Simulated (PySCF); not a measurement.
Two-photon absorption: `C=C[C@H](O)CC`, C$_{5}$H$_{10}$O

Geometry (Å), atoms numbered from 1 in this order:
```xyz
16

C    -1.7516   -1.1144   -1.1128
C    -0.8399   -0.1421   -1.1521
C    -0.2442    0.5301    0.0503
O    -0.4358    1.9266   -0.0231
C     1.2578    0.3010    0.1579
C     1.6432   -1.1423    0.4260
H    -2.1289   -1.5007   -0.1597
H    -2.1518   -1.5663   -2.0244
H    -0.4757    0.2366   -2.1163
H    -0.7254    0.1121    0.9604
H    -1.3779    2.0856   -0.1436
H     1.7261    0.6658   -0.7723
H     1.6233    0.9597    0.9626
H     2.7352   -1.2541    0.4969
H     1.2879   -1.8105   -0.3738
H     1.2107   -1.5038    1.3730
```

Computed, not measured: PySCF, TDDFT CAM-B3LYP/def2-TZVPD excited states, vertical, gas phase. Geometry: PBE0-D3(BJ)/def2-SVP.

How strongly do the lowest singlets absorb one photon, and two photons of half the energy?

δ for parallel linear polarisation; σ at the peak of a Lorentzian of half width 0.1 eV, single beam; Ω is circular over linear.
```csv
state,E (eV),f,photon λ (nm),δ (au),σ (GM),Ω,main
S1,6.75,0.058,367,10.3,0.17,1.45,"HOMO→LUMO 0.53, HOMO−1→LUMO 0.28"
S2,7.01,0.066,354,41.8,0.75,0.79,"HOMO→LUMO+1 0.63, HOMO→LUMO 0.12"
S3,7.31,0.111,339,22.7,0.44,1.50,"HOMO−1→LUMO 0.35, HOMO→LUMO+2 0.22"
S4,7.40,0.185,335,38.7,0.78,1.28,"HOMO−1→LUMO+1 0.41, HOMO→LUMO+1 0.17"
S5,7.55,0.035,329,33,0.69,1.47,"HOMO→LUMO+3 0.66, HOMO→LUMO+2 0.09"
S6,7.90,0.010,314,216,4.95,0.43,"HOMO→LUMO+2 0.36, HOMO−1→LUMO 0.17"
```

Among these, the strongest one-photon state is S4, the strongest two-photon state S6, with a dipole change of 4.8 D (relaxed, norm of the difference vector).

The PySCF run behind this (16 atoms in its input) took 77 s of wall time on one thread of Intel Xeon Platinum 8488C. The host was shared, so the time is rough.
